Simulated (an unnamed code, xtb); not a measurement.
One start relaxed at several levels (xtb for GFN2-xTB, else the unnamed code in def2-TZVP; correlated levels with the program's default frozen cores; the unnamed code runs unrestricted): C2H (intended: SMILES [C]#C), every atom displaced at random, sigma 0.40 A.

```xyz
3

C     -0.2560     0.7310    -0.8490
C      0.4589     0.2355    -0.1033
H     -0.2028    -0.9665     0.9523
```
Charge 0, spin multiplicity 2.

Bonds are judged by distance (1.2 times the sum of covalent radii, 1.32 for bridging hydrogen, 1.5 where pieces are held stiffly; atoms across a flat four-ring of two O, N, S or halogen bridges, and doubly bridged s-block atoms, are not joined).

The multiplicity alone is fixed; the levels may sit in different spatial states.

| level | first stationary point | lowering from it (kcal/mol) | final structure | point group | C–C bonds (Å) | C–H bonds (Å) | lowest mode (cm⁻¹) | rough cost (core-s, shared machine) |
|---|---|---|---|---|---|---|---|---|
| GFN2-xTB | minimum | 0.0 | same bonds | C∞v | 1.192 | 1.059 | 397 | - |
| HF | minimum | 0.0 | same bonds | C∞v | 1.204 | 1.056 | 609 | 10 |
| MP2 | minimum | 0.0 | same bonds | C∞v | 1.174 | 1.063 | 838 | 30 |
| CCSD(T) | minimum | 0.0 | same bonds | C∞v | 1.212 | 1.067 | 448 | 400 |

GFN2-xTB: This xTB method has no spin polarisation; the multiplicity only sets the occupations.
HF: <S²> is 1.12 against 0.75 for a pure state, so the energy is that of a mixture of spin states.
MP2: <S²> of the reference determinant is 1.02 against 0.75 for a pure state.
CCSD(T): <S²> of the reference determinant is 1.15 against 0.75 for a pure state.
CCSD(T): The T1 diagnostic is 0.065, a warning sign for a single-reference method.
